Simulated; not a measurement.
Input (CCSD(T)/aug-cc-pVDZ):

Input:
```yaml
crystal:
  periodic: [false, false, false]
  atoms:
    - {symbol: O, position_ang: [0.01545466, 0.72381182, -0.07020381]}
    - {symbol: O, position_ang: [-0.01124373, -0.72607760, -0.04190313]}
    - {symbol: H, position_ang: [0.80569804, 0.89668240, 0.46138431]}
    - {symbol: H, position_ang: [-0.83938551, -0.87855617, 0.43547118]}
basis:
  gaussian:
    orbitals: aug-cc-pVDZ
total_charge: 1
magnetization: {spin_polarized: true, initial_magnetization: 1}
correlation: {method: ccsd_t, electrons: outside_noble_gas}
```

Output:

```
Functional definition: HF
integrals: 0.05 GiB planned
604 factors; integrals over basis functions are off by at most 1.2e-3 eV
mean field: 0.11 GiB planned
mean field evaluation 1: about -4090.5825 eV, gradient 2.1e1 eV
mean field evaluation 2: about -4090.5816 eV, gradient 2.1e1 eV
mean field evaluation 4: about -4092.2192 eV, gradient 1.5e0 eV
mean field evaluation 8: about -4092.2393 eV, gradient 5.1e-4 eV
mean field evaluation 16: about -4092.2393 eV, gradient 5.0e-4 eV
mean field evaluation 32: about -4092.8889 eV, gradient 4.4e-2 eV
mean field evaluation 64: about -4092.2344 eV, gradient 8.2e-1 eV
mean field evaluation 96: about -4091.4893 eV, gradient 1.8e0 eV
mean field evaluation 128: about -4091.7064 eV, gradient 3.6e-3 eV
mean field -4092.88893585 eV, -150.4108941328 hartree, gradient 1.2e-6 eV, S^2 0.801639; 6 other end points of the search recorded, 0 dependent functions left out
determinant -4092.88893585 eV, -150.4108941328 hartree, with singles and doubles -4103.47931582 eV, -150.8000834180 hartree
determinant -4092.23930387 eV, -150.3870205979 hartree, with singles and doubles -4103.66783872 eV, -150.8070115069 hartree
determinant -4091.70644936 eV, -150.3674385558 hartree, with singles and doubles -4102.43994820 eV, -150.7618873627 hartree
determinant -4092.88893585 eV, -150.4108941328 hartree, with singles and doubles -4103.49738553 eV, -150.8007474678 hartree
determinant -4092.23930387 eV, -150.3870205979 hartree, with singles and doubles -4103.67521661 eV, -150.8072826395 hartree
determinant -4092.88893585 eV, -150.4108941328 hartree, with singles and doubles -4103.68011223 eV, -150.8074625502 hartree
determinant -4092.23930387 eV, -150.3870205979 hartree, with singles and doubles -4103.67634360 eV, -150.8073240557 hartree
2 core orbitals not correlated
reference -4092.88893585 eV, -150.4108941328 hartree; 7, 6 occupied and 55, 56 virtual orbitals, 604 factors
second order -9.64040306 eV of doubles, -0.00000000 eV of singles
coupled cluster: 0.23 GiB planned
cycle   1  -10.79118247 eV  change   -6.1e-6 eV  update   4.4e-6
coupled cluster: 0.23 GiB planned
perturbative correction -0.38641305 eV, -0.0142004175 hartree
Total energy: -4104.06653137 eV, -150.8216631916 hartree
```

This is the doublet H2O2+ cation, unrelaxed, at the geometry of neutral hydrogen peroxide. The reference is the lowest UHF solution found, and it is a poor one: the T1 diagnostic is 0.11 and the largest single amplitude 0.52, so the perturbative triples, and with them the total, should be taken with caution. The UHF solution at -4092.2393 eV, a saddle point in the orbitals, has a T1 diagnostic of 0.018 and nearly the same CCSD energy.
